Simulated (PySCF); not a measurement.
**Partners of alane**

Gas-phase complexes of alane, each in one structure from a short search with a few starts, optimised by PBE0-D3(BJ)/def2-SVPD or PBE0-D3(BJ)/def2-TZVPD; other ways of binding may lie lower. Energies in kcal/mol, wB97M-D3(BJ)/def2-TZVPD, counterpoise-corrected (PySCF): interaction is complex less parts frozen as they stand in it, binding adds what it costs to deform them. Contacts are written partner···alane; electrostatic, Pauli and orbital are terms of the uncorrected same energy, whose rest is dispersion or correlation.

3 other partners are left out, for which the search missed the form known or expected to bind best.

Frequency runs check only 5 of the 9 structures; an imaginary mode is left, so that the point isn't a minimum, in the complex with water (98i cm⁻¹).

**Question.** Order these partners of alane by binding energy, strongest first: ethylene, bromide, cyanoacetylene, hydrogen cyanide, acetylene, acetonitrile, water, fluoride, ammonia.

**Answer.** fluoride (-88.7), bromide (-44.0), ammonia (-29.2), acetonitrile (-21.2), water (-19.7), cyanoacetylene (-17.6), hydrogen cyanide (-17.2), ethylene (-12.0), acetylene (-10.7).
```tsv
partner	contact	distance (Å)	binding	interaction	electrostatic	Pauli	orbital
fluoride	F···Al	1.72	-88.7	-105.6	-140.7	101.5	-66.1
bromide	Br···Al	2.43	-44.0	-57.0	-67.9	60.5	-48.8
ammonia	N···Al	2.06	-29.2	-33.3	-62.5	59.7	-29.2
acetonitrile	N···Al	2.02	-21.2	-25.3	-45.4	50.0	-28.8
water	O···Al	2.02	-19.7	-22.8	-43.7	44.2	-22.3
cyanoacetylene	N···Al	2.03	-17.6	-21.1	-39.2	47.2	-28.0
hydrogen cyanide	N···Al	2.05	-17.2	-20.3	-39.3	46.1	-26.0
ethylene	C···Al	2.50	-12.0	-14.3	-27.5	37.3	-22.1
acetylene	C···Al	2.45	-10.7	-13.0	-25.5	34.6	-20.5
```

Run times: 14 timed runs behind this (inputs of 5 to 10 atoms) took 7.8 s to 7 min of wall time each (median 41 s), on one thread of various AMD EPYC, Arm Neoverse and Intel Xeon processors. The hosts were shared with other jobs.
